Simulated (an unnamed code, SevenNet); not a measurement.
For Ti (P6/mmm, No. 191, 3 atoms in the cell; start mp-72; another form than the element's usual one), the machine-learned potential SevenNet-l3i5 (trained on PBE and PBE+U data) gives:

* **equilibrium lattice constant a**: 4.529 Å
* **c axis length**: 2.874 Å

**Question.** What does PBE in the unnamed code (plane waves, PAW) give for the same quantities?

**Answer.** 
- lattice constant a: 4.581 Å (rises by 1.1 %)
- lattice parameter c: 2.832 Å (drops by 1.5 %)

Changes are worked out from the printed values.

Unless a cell is named, each level is at its own relaxed cell (SevenNet-l3i5 17.01, PBE 17.16 Å³/atom).

Caveats: the relaxation could not lower the start's symmetry, so the cell can be a saddle point above a distorted one (SevenNet-l3i5, PBE). The unnamed code's density-functional and Hartree–Fock values are scalar-relativistic unless marked +SOC, with PAW data made under PBE.

A start named mp-… is a Materials Project structure, which need not be a measured phase.

The unnamed code is a quantum-chemistry and plane-wave program.
